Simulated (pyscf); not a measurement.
`[O][Si]([OH])([F])[F]` [doublet] + `[FH]` -> `[O][Si]([F])([F])[F]` [doublet] + `[OH2]`, a four-centre exchange (doublet surface; O–Si, F–H broken, F–Si, H–O formed). Structures and frequencies: ωB97X-D3(BJ)/def2-SVP in PySCF. Energies in kcal/mol from the separated reactants.

Small-basis levels: PySCF, no dispersion term, spherical d functions. AM1 to PM7: differences of heats of formation from MOPAC, which are fitted to 298 K values and so differ in kind from electronic energies by zero-point and thermal terms. GFN2-xTB: tblite. Open shells are spin-unrestricted. 

| level | barrier | reaction energy |
|---|---|---|
| HF/STO-3G | 8.6 | -8.3 |
| HF/6-31G* | ? | -11.7 |
| SVWN5/6-31G* | -15.4 | -9.3 |
| B3LYP/STO-3G | ? | -13.1 |
| B3LYP/LANL2DZ | 4.8 | +1.0 |
| B3LYP/6-31G* | 3.7 | -12.6 |
| B3LYP/def2-SVP | 5.5 | -6.7 |
| GFN2-xTB | 23.3 | -6.3 |
| AM1 | 27.6 | -16.3 |
| PM3 | 35.8 | -9.7 |
| PM6 | 16.4 | -12.2 |
| PM7 | 33.5 | -13.3 |
| ωB97M-D3(BJ)/def2-TZVP | ? | -6.2 |

### Question
Complete the blanks.

### Answer

- HF/6-31G*, barrier: 21.9
- B3LYP/STO-3G, barrier: -29.4
- ωB97M-D3(BJ)/def2-TZVP, barrier: 14.7

Against the last row the barrier runs from -44.1 (B3LYP/STO-3G) to +21.1 kcal/mol (PM3). At SVWN5/6-31G*, B3LYP/STO-3G this geometry lies under one side, so the entry may be no barrier of that level: it is a single point on another level's saddle. ωB97M-D3(BJ)/def2-TZVP has limits of its own. On the product side the descent ends in a bound adduct, 11.1 kcal/mol under the separated species and 31.9 kcal/mol under the saddle at ωB97X-D3(BJ)/def2-TZVP. One saddle was located; it need not be the lowest between these sides.
